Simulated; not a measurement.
# ClH (hydrogen chloride) at HF/STO-3G

Aim: the vertical ionisation energy of ClH (hydrogen chloride) at HF/STO-3G, from 2 runs. 

The calculation is run with an electronic-structure code.

## (1) The molecule

The species is ClH (2 atoms), typed as a singlet with charge 0. As SMILES, `Cl`. Geometry: relaxed at PBE0-D4/def2-TZVP.

Bond lengths: Cl1–H2 1.279 Å.

## (2) The energy at HF/STO-3G

in.yaml

```yaml
crystal:
  periodic: [false, false, false]
  atoms:
    - {symbol: Cl, position_ang: [0.546000, -0.178500, 0.280800]}
    - {symbol: H, position_ang: [-0.546000, 0.178500, -0.280800]}
basis:
  gaussian: {orbitals: STO-3G}
total_charge: 0
hamiltonian: {xc: hf}
accuracy: high
output: {orbitals: {seedname: orbitals}}
```

Run with:

```console
$ dft run in.yaml --threads 1 --pin off --max-ram 3480MiB --events-out events.jsonl --progress --plain --runs-dir runs
```

What it wrote:

```text
Warning: RAYON_NUM_THREADS=1 ignored (pool sized by the plan → 1); use --threads N
Functional definition: HF
  name "HF"
  exchange = exact_x
  correlation = 0
144 factors; integrals over basis functions are off by at most 1.9e-8 eV
mean field evaluation 1: about -12384.2409 eV, gradient 1.1e1 eV
mean field evaluation 2: about -12384.2438 eV, gradient 1.1e1 eV
mean field evaluation 4: about -12384.8564 eV, gradient 3.8e-2 eV
mean field evaluation 8: about -12384.8560 eV, gradient 9.2e-6 eV
mean field -12384.85597129 eV, -455.1350621879 hartree, gradient 3.0e-8 eV, S^2 0.000000; 0 other end points of the search recorded, 0 dependent functions left out
reference -12384.85597129 eV, -455.1350621879 hartree; 9, 9 occupied and 1, 1 virtual orbitals, 144 factors
Total energy: -12384.85597129 eV, -455.1350621879 hartree
```

Run time: 0.04 s. Hardware: 1 thread of Arm Neoverse V2, shared host.

## (3) The doublet cation at the same level

Changes to in.yaml since step 2:

```diff
@@ -6,5 +6,10 @@
 basis:
-  gaussian: {orbitals: STO-3G}
-total_charge: 0
-hamiltonian: {xc: hf}
+  gaussian:
+    orbitals: STO-3G
+total_charge: 1
+magnetization:
+  spin_polarized: true
+  initial_magnetization: 1
+hamiltonian:
+  xc: hf
 accuracy: high
```

Run with:

```console
$ dft run in.yaml --threads 1 --pin off --max-ram 3480MiB --events-out events.jsonl --progress --plain --runs-dir runs
```

What it wrote:

```text
Warning: RAYON_NUM_THREADS=1 ignored (pool sized by the plan → 1); use --threads N
Functional definition: HF
  name "HF"
  exchange = exact_x
  correlation = 0
144 factors; integrals over basis functions are off by at most 1.9e-8 eV
mean field evaluation 1: about -12373.4858 eV, gradient 5.1e0 eV
mean field evaluation 2: about -12373.4874 eV, gradient 5.1e0 eV
mean field evaluation 4: about -12373.7509 eV, gradient 2.0e-1 eV
mean field evaluation 8: about -12373.7515 eV, gradient 5.3e-6 eV
mean field -12373.75153769 eV, -454.7269817800 hartree, gradient 1.1e-8 eV, S^2 0.752122; 0 other end points of the search recorded, 0 dependent functions left out
reference -12373.75153769 eV, -454.7269817800 hartree; 9, 8 occupied and 1, 2 virtual orbitals, 144 factors
Total energy: -12373.75153769 eV, -454.7269817800 hartree
```

It took 0.06 s on 1 thread of Arm Neoverse V2, shared host.

## (4) Outcome

Level: HF/STO-3G.

| quantity | value |
| --- | --- |
| singlet ClH: total energy | -455.13506 Eh |
| singlet ClH: HOMO energy | -11.51 eV |
| singlet ClH: LUMO energy | 10.92 eV |
| singlet ClH: HOMO–LUMO gap | 22.43 eV |
| doublet cation: total energy | -454.72698 Eh |
| doublet cation: HOMO energy (highest over α and β) | -23.62 eV |
| doublet cation: LUMO energy (lowest over α and β) | -10.71 eV |
| doublet cation: ⟨S²⟩ | 0.752 |
| vertical ionisation energy (to the doublet cation) | 11.104 eV |

What this shows: Removing an electron at fixed nuclei costs 11.10 eV (1071 kJ/mol). The negative HOMO energy of the first species, 11.51 eV, lies 0.40 eV above that difference.
